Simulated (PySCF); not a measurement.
## Dipole moment and polarisability of `C=C=CCF`

Compound: C4H5F.
Cartesian coordinates in Å at the PBE0-D3(BJ)/def2-SVP level; atoms count from 1:
```
atom  x, y, z in Å
C1     2.0219    0.4078   -0.0109
C2     0.8183   -0.0868   -0.1331
C3    -0.3944   -0.5672   -0.2543
C4    -1.6147    0.1146    0.2803
F5    -2.3249   -0.7350    1.0921
H6     2.4354    1.0947   -0.7570
H7     2.6563    0.1453    0.8423
H8    -0.5504   -1.5132   -0.7887
H9    -2.2768    0.4174   -0.5511
H10   -1.3383    1.0158    0.8513
```

Level: PBE0/def2-SVPD (PySCF), static field, nuclei fixed, core orbitals frozen in the response. The polarisability tensor in these axes (au):

```
x   77.77 10.73  0.31
y   10.73 43.66  0.76
z    0.31  0.76 39.45
```

Diagonalise the tensor; give its mean and Δα, where Δα² is half the sum of the squared differences of the eigenvalues.

Principal values 39.15, 40.86 and 80.87 au; mean 53.63 au = 7.95 Å³ = 8.84 × 10⁻⁴⁰ C²·m²/J; Δα = 40.89 au (76 % of the mean).

What is the dipole moment, and where does it point?

(1.20, 1.09, -1.09) D, 1.95 D in size, pointing from the negative to the positive side. Measured along this direction, the outermost atoms are F5 at the negative end and H6 at the positive end.

Molar refractivity from α?

Lorentz–Lorenz: R = (4π/3)N_A α = 2.5225 cm³/(mol·Å³) × 7.95 Å³ = 20.0 cm³/mol, in the limit of long wavelengths.

Refractivity n − 1 of an ideal gas of it at 400 K and 1 atm, from the electronic α?

N = p/kT = 1.8347 × 10¹⁹ cm⁻³, so n − 1 = 2π × N × 7.95 × 10⁻²⁴ cm³ = 916 × 10⁻⁶ at long wavelengths, for an ideal gas.

What are the principal values of the traceless quadrupole moment, Θ = ½Σq(3rr − r²1), about the centre of nuclear charge?

-4.96, 0.84, 4.12 D·Å. The values depend on the origin, since the dipole doesn't vanish. The electronic extent ⟨r²⟩ about the same centre is 539 bohr², a root-mean-square distance of 1.99 Å for the 38 electrons.

Find the Langevin capture rate constant for NH4+ (18.034 u) meeting this molecule (72.038 u), k = 2.342 × 10⁻⁹ cm³/s × √(α in Å³ / reduced mass in u).

The reduced mass is 14.42 u, so k = 1.74 × 10⁻⁹ cm³/s. The formula leaves out the permanent dipole, which adds to the capture rate.

The structure is a single PBE0-D3(BJ)/def2-SVP conformer in the gas phase; no vibrational or solvent corrections.

The TDDFT PBE0/def2-SVPD run behind this (10 atoms in its input) took 40 s (wall time) on one thread (processor not recorded).
